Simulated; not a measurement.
Input file for the program: R-r2SCAN/def2-TZVPPD on C2H6O (SMILES CCO) with ghost functions, monomers drawn apart or pushed together. Files ending in .json are basis or fitting sets from the Basis Set Exchange.

Input:
```yaml
crystal:
  periodic: [false, false, false]
  atoms:
    - {symbol: C, position_ang: [0.17969960, 1.34908851, 5.11020972]}
    - {symbol: C, position_ang: [-0.19231218, -0.11714516, 4.98098104]}
    - {symbol: O, position_ang: [0.61730161, -0.81109611, 4.03231298]}
    - {symbol: H, position_ang: [-0.48342627, 1.85274805, 5.81723652]}
    - {symbol: H, position_ang: [0.10516385, 1.85232353, 4.14559901]}
    - {symbol: H, position_ang: [1.20352151, 1.46266524, 5.47765794]}
    - {symbol: H, position_ang: [-0.14120270, -0.61410984, 5.95713808]}
    - {symbol: H, position_ang: [-1.21355274, -0.22139870, 4.61313542]}
    - {symbol: H, position_ang: [1.54252187, -0.70469139, 4.27953002]}
basis:
  gaussian:
    orbitals: def2-TZVPPD.json
    ghost_atoms:
      - {symbol: Si, position_ang: [-0.05350744, -0.06743010, -0.08312070]}
      - {symbol: H, position_ang: [-1.23488905, 0.19413194, 0.76714472]}
      - {symbol: H, position_ang: [-0.39871861, 0.31536175, -1.47674465]}
      - {symbol: H, position_ang: [0.30812747, -1.49903288, -0.06645538]}
      - {symbol: H, position_ang: [1.08787252, 0.76881701, 0.34872434]}
hamiltonian:
  xc: {name: r2SCAN}
scf: {lower_state_search: off}
```

Output:

```
Functional definition: r2SCAN
[...]
these checks for a lower state are left out or cut short: stability, starts, cluster_reference, orbital_swaps, neighbouring_geometries, increment
integrals: 0.28 GiB planned
1396 factors; their error is unknown
mean field: 2.01 GiB planned
mean field evaluation 1: about -4209.0473 eV, gradient 6.6e1 eV
mean field evaluation 2: about -4197.3391 eV, gradient 9.9e1 eV
mean field evaluation 4: about -4218.1296 eV, gradient 6.4e0 eV
mean field evaluation 8: about -4218.2150 eV, gradient 2.0e-1 eV
mean field evaluation 16: about -4218.1797 eV, gradient 9.8e-5 eV
mean field -4218.17969147 eV, -155.0152444768 hartree, gradient 5.2e-6 eV, S^2 0.000000; 0 other end points of the search recorded, 0 dependent functions left out
reference -4218.17970599 eV, -155.0152450101 hartree; 13, 13 occupied and 319, 319 virtual orbitals, 1396 factors
Total energy: -4218.17970599 eV, -155.0152450101 hartree
Checks for a lower state left out: stability, starts, cluster_reference, orbital_swaps, neighbouring_geometries, increment
```

The run converged.

Cost: very roughly 13 core-seconds.
